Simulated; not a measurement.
**Molecular dynamics of CH6BCl**

Input file:

```yaml
crystal:
  periodic: [false, false, false]
  atoms:
    - { symbol: B, position_ang: [-0.020989, -0.25994, 0.266378] }
    - { symbol: C, position_ang: [-0.009688, 0.052879, 1.933958] }
    - { symbol: H, position_ang: [-0.947026, -0.036532, 2.490776] }
    - { symbol: H, position_ang: [0.830488, -0.295664, 2.542272] }
    - { symbol: H, position_ang: [0.15629, 1.125814, 1.755626] }
    - { symbol: H, position_ang: [1.056643, -0.163756, -0.220461] }
    - { symbol: H, position_ang: [-1.024008, 0.109182, -0.248433] }
    - { symbol: Cl, position_ang: [-0.308832, -2.44825, 0.337496] }
    - { symbol: H, position_ang: [-0.166878, -1.270537, 1.301985] }
basis:
  gaussian: { orbitals: "6-31G*" }
hamiltonian:
  xc: b3lyp
  dispersion: d4
md:
  timestep: 0.5
  n_steps: 200
  ensemble: nve
  temperature: 300.0
  initial_velocities: maxwell_boltzmann
  seed: 6474
```

Command:

```bash
$ dft run input.yaml --threads 1 --pin off --max-ram 2048MiB --backend cpu --events-out ev --progress --plain --runs-dir out
```

It starts at the highest image of a converged band, a first-order saddle point between two minima.

Output, in part (step lines, the closing report, with atoms numbered from 0):

```
md step     0: t =     0.00 fs  T =   300.0 K  F+E_penalty+E_count = -14332.87562429 eV  E_kin = 0.271446 eV  conserved = -14332.60417830 eV  (24 SCF iters)
[... lines left out ...]
Total energy: -14334.39500117 eV, -526.7793000912 hartree
Atom 0 at    -0.239994    -1.222914    -1.338939 Å, force    -0.101564    -1.982583     1.634499 eV/Å
Atom 1 at     0.143739     1.200724     4.072424 Å, force    -1.362348    -0.131365     0.021138 eV/Å
Atom 2 at    -0.299455     1.819411     3.268874 Å, force     0.437583     0.054781     0.368158 eV/Å
Atom 3 at     1.135832     1.528803     4.374974 Å, force     0.363402    -0.330577    -0.538212 eV/Å
Atom 4 at     0.008459     0.149373     3.739695 Å, force     0.722411     0.440642     0.330123 eV/Å
Atom 5 at     0.637439    -0.445276    -1.196140 Å, force     0.041056     0.081676     0.017506 eV/Å
Atom 6 at    -1.072966    -1.249793    -2.183643 Å, force     0.014762     0.001964     0.067514 eV/Å
Atom 7 at    -0.295020    -2.647790    -0.049885 Å, force     0.045917     1.902106    -1.714256 eV/Å
Atom 8 at    -0.469059     1.333326     4.976144 Å, force    -0.161219    -0.036644    -0.186469 eV/Å
Dipole moment:    -0.002180     0.243543    -0.209483 e Å
```

The steps, from the saved trajectory:

```tsv
time (fs)	T (K)	potential energy less start (eV)	conserved less start (meV/atom)
0	300	0.000	0.00
3	185	0.105	0.11
6	120	0.163	0.07
9	137	0.148	0.10
12	236	0.058	0.06
15	298	0.003	0.07
18	435	-0.121	0.10
21	659	-0.325	0.01
24	764	-0.419	0.12
27	1005	-0.638	0.04
30	1303	-0.907	0.09
33	1669	-1.239	0.01
36	1813	-1.369	-0.01
39	1712	-1.277	0.09
42	1690	-1.257	0.03
45	1808	-1.363	0.11
48	2142	-1.667	-0.02
51	2278	-1.790	0.05
54	2272	-1.784	0.02
57	2073	-1.604	0.04
60	1824	-1.378	0.12
63	1749	-1.310	0.04
66	1723	-1.286	0.11
69	1868	-1.418	0.04
72	2006	-1.543	0.09
75	2178	-1.699	0.05
78	2280	-1.792	0.00
81	2159	-1.681	0.03
84	1897	-1.445	0.02
87	1721	-1.284	0.17
90	2035	-1.570	0.01
93	2288	-1.798	0.01
96	2245	-1.759	0.02
99	2026	-1.561	0.06
```

The run went to its last step. The conserved energy stayed within 0.18 meV per atom of its start (net change 0.042 meV per atom), so the integration is sound. The kinetic energy rose, since the run started high on the potential surface and went downhill. It ends in pieces (BClH2 + CH4), so much of that is their flight and rotation, not heat. A run of 0.1 ps of so small a system gives no equilibrium averages. The orbitals stay closed-shell, which can raise the energy where a bond breaks towards radicals; this wasn't checked here.

Between its relaxed ends the band would form B1–Cl8, C2–H9 and break B1–C2, Cl8–H9. These pairs go: B1–Cl8 2.21 → 1.92 Å, C2–H9 1.47 → 1.10 Å, B1–C2 1.70 → 5.94 Å, Cl8–H9 1.53 → 6.41 Å. In the last frame they stand as after the step (other bonds may differ from the relaxed reactants and products). It ends as BClH2 + CH4. Pairs count as bonded within 1.25 times the sum of covalent radii (0.12 Å more for H–H).

Last frame:

```xyz
9
Properties=species:S:1:pos:R:3
B -0.240 -1.223 -1.339
C 0.144 1.201 4.072
H -0.299 1.819 3.269
H 1.136 1.529 4.375
H 0.009 0.149 3.740
H 0.637 -0.445 -1.196
H -1.073 -1.250 -2.184
Cl -0.295 -2.648 -0.050
H -0.469 1.333 4.976
```

Time of the run: 6.7 min on 1 thread of Arm Neoverse V1, with other jobs on the host, peak memory 0.11 GiB.
